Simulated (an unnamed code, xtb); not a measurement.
PBE against CCSD(T) for SH2, multiplicity 1. Each level is taken at its own relaxed geometries (xtb for GFN-FF, GFN1-xTB, GFN2-xTB; the unnamed code for the rest; where no basis is named, def2-TZVP; correlated levels with the program's default frozen cores; DFT functionals carry a dispersion term only where D3 is named; B3LYP without a tag has the VWN-RPA local term).

The structure compared is the lowest at CCSD(T) among those that both levels reach and that pass the checks made (modes over 15 cm⁻¹, clear bonding, no singlet with degenerate open orbitals and, where defined, T1 under 0.022 for singlets or 0.03 for open shells and <S²> within 0.1 of the pure value). Its geometry at PBE:

```xyz
3

S      0.0000     0.0000    -0.6275
H      0.9709     0.0000     0.3138
H     -0.9709     0.0000     0.3138
```
Charge 0, spin multiplicity 1.

```json
[
 {"quantity": "mean S–H bond (Å)", "GFN-FF": "1.339", "GFN1-xTB": "1.321", "GFN2-xTB": "1.327", "B3LYP/6-31G*": "1.350", "HF/STO-3G": "1.329", "PBE": "1.352", "MP2": "1.336", "CCSD(T)": "…"},
 {"quantity": "highest mode (cm⁻¹)", "GFN-FF": "-", "GFN1-xTB": "2703", "GFN2-xTB": "2481", "B3LYP/6-31G*": "2709", "HF/STO-3G": "3322", "PBE": "2646", "MP2": "2796", "CCSD(T)": "…"},
 {"quantity": "harmonic zero-point energy (kcal/mol)", "GFN-FF": "-", "GFN1-xTB": "9.43", "GFN2-xTB": "8.74", "B3LYP/6-31G*": "9.50", "HF/STO-3G": "11.73", "PBE": "9.21", "MP2": "9.73", "CCSD(T)": "…"}
]
```

Estimate the withheld CCSD(T) values from the levels shown.


- mean S–H bond (Å), CCSD(T): 1.341
- highest mode (cm⁻¹), CCSD(T): 2731
- harmonic zero-point energy (kcal/mol), CCSD(T): 9.54

PBE − CCSD(T): mean S–H bond (Å) +0.011; highest mode (cm⁻¹) -85; harmonic zero-point energy (kcal/mol) -0.33.

A dash: that level gave no like point that passes the checks, or, for GFN-FF, its modes and saddle points are not compared.

The ab initio and DFT runs are restricted. Only some starts were tried; other isomers or loose complexes may lie lower. Modes are matched by rank, not by symmetry. 

CCSD(T) is a level with limits of its own, so these are differences from it and not errors. Differences are taken before rounding.
GFN-FF builds its bonding topology from the geometry at which each relaxation starts.
Bonds are judged by distance (1.2 times the sum of covalent radii, 1.32 for bridging hydrogen, 1.5 where pieces are held stiffly; atoms across a flat four-ring of two O, N, S or halogen bridges, and doubly bridged s-block atoms, are not joined).
